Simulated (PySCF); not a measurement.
Which proton of propionic acid is most acidic?

Molecule: propionic acid, `CCC(=O)O` (C3H6O2). Atom numbers as in the mapped SMILES `[CH3:1][CH2:2][C:3](=[O:4])[OH:5]`.

Energies: ωB97X-D3(BJ)/ma-def2-TZVP (PySCF, density fitting, integration grid level 2) on PBE0-D3(BJ)/ma-def2-SVP structures. The prefix ma- adds one diffuse s and one diffuse p function on all atoms but H. Zero-point and thermal terms (298.15 K, 1 bar) come from unscaled PBE0-D3(BJ)/ma-def2-SVP harmonic frequencies, with soft modes damped to free rotors in the entropy.

| site | product | ΔH(acid) / kJ/mol | ΔG(acid) / kJ/mol | gas share | above best in 1,4-dioxane / kJ/mol | above best in diethyl ether / kJ/mol |
| --- | --- | --- | --- | --- | --- | --- |
| O5 (acid OH oxygen) | `CCC(=O)[O-]` | 1458 | 1425 | > 99.9 % | 0.0 | 0.0 |
| C2 (carbon α to the carbonyl-type group) | `C[CH-]C(=O)O` | 1567 | 1534 | < 0.1 % | 119.4 | 124.1 |

ΔH and ΔG refer to AH → A⁻ + H⁺ in the gas phase. Shares are Boltzmann weights among the listed products; an error of 10 kJ/mol changes a ratio about 56-fold. Sites whose products fell apart, merged with another or lost in a GFN2-xTB screen aren't listed. Values in solvent are IEF-PCM free energies relative to the most favourable product.

Of the listed sites O5 (acid OH oxygen) is favoured in the gas phase, 109 kJ/mol ahead of C2 in free energy.

In 1,4-dioxane the product from O5 is solvated 135 kJ/mol more strongly than the parent (electrostatics only).

In diethyl ether the product from O5 is solvated 191 kJ/mol more strongly than the parent (electrostatics only).

Vertical detachment energies of the anions: `C[CH-]C(=O)O` 1.72 eV.

Measured values (NIST Chemistry WebBook, evaluated or the median of agreeing entries): deprotonation enthalpy (ΔH) 1454 kJ/mol (computed 1458, difference 4); gas-phase acidity (ΔG) 1424 kJ/mol (computed 1425, difference 1). These are compared with the most favourable site that keeps the skeleton.

Known limits: C1 is not listed: the run failed or kept an imaginary mode, or the ion rearranged or equalled another.

Cost: the PySCF run behind this (11 atoms in its input) took 13 min (wall time) on one thread of Arm Neoverse V1, with a peak memory of 0.77 GiB. The host was shared, so the time is rough.
